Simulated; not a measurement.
`CC(C)=N` + `C#CO` → `C#COC` + `CC=N`  (substitution at a C–C bond)

Program: an electronic-structure code. Geometries: PBE0-D4/def2-TZVP. ΔE: electronic, gas phase. CBS: MP2 limit from def2 TZ/QZ plus the TZ coupled-cluster correction, frozen cores. This one scheme is used for every species. DFT in def2-TZVPP. B3LYP here is the variant with VWN-RPA as its local correlation; programs differ in this. Each species was taken in one conformer, which may not be the lowest.

(1) Is it downhill or uphill in electronic energy at CCSD(T)/CBS, and by how much? (Estimate.)

(2) What do these levels give: LDA (SPW92), B3LYP-D4, r2SCANh-D4, BHLYP-D4, CAM-B3LYP-D4, B2PLYP, PBE-QIDH, PBE, revPBE, r2SCANh, CCSD(T)/def2-TZVPP, HF/CBS(def2)? (Estimate.)

Largest T1 diagnostic among the species: 0.013.

Answers

(1) Computed: Uphill: ΔE = +64.9 kJ/mol.

(2) Computed: LDA (SPW92) 70.7, B3LYP-D4 57.8, r2SCANh-D4 65.0, BHLYP-D4 58.8, CAM-B3LYP-D4 59.1, B2PLYP 58.5, PBE-QIDH 66.9, PBE 61.2, revPBE 57.8, r2SCANh 64.5, CCSD(T)/def2-TZVPP 62.3, HF/CBS(def2) 51.4 kJ/mol.

In def2-TZVPP, CCSD(T) changes the Hartree–Fock value by +10.8 kJ/mol (the triples alone add +0.5 kJ/mol) and MP2 changes it by +15.6 kJ/mol. From BLYP to BHLYP (50 % exact exchange), in def2-TZVPP and without D4, ΔE moves by +5.8 kJ/mol.

Wall times of runs on species here (5 to 11 atoms): B3LYP-D4/def2-TZVPP single point (4 runs), 0.65 to 11 s each; CCSD(T)/def2-TZVPP single point (4 runs), 2.7 s to 2.8 min each. They ran on 2 to 4 threads of Arm Neoverse V2 or Intel Xeon at 2.5 GHz (where recorded). Some hosts were shared, and the program was a development build.
